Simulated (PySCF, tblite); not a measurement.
Isomers of C5H10N (doublet state). Computed values, GFN2-xTB/tblite, gas phase, harmonic and unscaled. Errors from tens to a few hundred cm⁻¹ against measured bands are possible. One conformer each. Open shells enter through the occupations alone, without spin polarisation, and single modes of such species can be off by tens of per cent.

Electronic energies: B3LYP/pcH-1 single points on the GFN2-xTB geometries (PySCF, gas phase).

| SMILES | electronic energy, lowest = 0 (kcal/mol) |
| --- | --- |
| C/[C]=C\[C@H](C)N | 9.0 |
| CC[C]1CCN1 | 1.5 |
| [CH2]N[C@H](C)C=C | 0.0 |
| CCN1C[CH]C1 | 17.0 |

Question: How do GFN2-xTB zero-point energies change the relative energies?

Answer: 
| SMILES | ZPE (kcal/mol) | of it from modes above 1550 cm⁻¹ | electronic (kcal/mol) | with ZPE, lowest = 0 (kcal/mol) | lowest mode (cm⁻¹) | rings |
| --- | --- | --- | --- | --- | --- | --- |
| [CH2]N[C@H](C)C=C | 85.5 | 46.8 | 0.0 | 0.0 | 65 | 0 |
| CC[C]1CCN1 | 87.6 | 42.9 | 1.5 | 3.6 | 40 | 1 |
| C/[C]=C\[C@H](C)N | 85.8 | 48.6 | 9.0 | 9.3 | 34 | 0 |
| CCN1C[CH]C1 | 86.5 | 42.1 | 17.0 | 18.0 | 102 | 1 |

The zero-point energies span 2.1 kcal/mol, from `[CH2]N[C@H](C)C=C` to `CC[C]1CCN1`. The order is unchanged.

Question: And how do the electronic energies of GFN2-xTB itself compare?

Answer: `[CH2]N[C@H](C)C=C` 14.7; `CC[C]1CCN1` 0.0; `C/[C]=C\[C@H](C)N` 24.7; `CCN1C[CH]C1` 8.0 kcal/mol, lowest = 0. Against the energies above, taken from the same isomer `[CH2]N[C@H](C)C=C`, the largest difference is 23.7 kcal/mol.

Question: What do entropy and thermal enthalpy add at 298.15 K and 1 bar (rigid rotor, harmonic oscillator, one conformer each)?

Answer: 
| SMILES | point group | symmetry number | S (cal/(mol K)) | H − H(0) (kcal/mol) | ZPE + H − H(0) − TS (kcal/mol) |
| --- | --- | --- | --- | --- | --- |
| [CH2]N[C@H](C)C=C | C1 | 1 | 87.5 | 5.67 | 65.1 |
| CC[C]1CCN1 | C1 | 1 | 83.8 | 4.98 | 67.6 |
| C/[C]=C\[C@H](C)N | C1 | 1 | 91.2 | 5.87 | 64.5 |
| CCN1C[CH]C1 | C1 | 1 | 81.3 | 4.86 | 67.1 |

S holds R ln(2S + 1) for the spin.

Wall-clock times with 16 atoms in the input: PySCF (4 runs), 35 s to 1.7 min each. They ran on one thread of Arm Neoverse V2 or Intel Xeon at 2.5 GHz. The times give a sense of scale. The hosts were shared, so the times are rough.
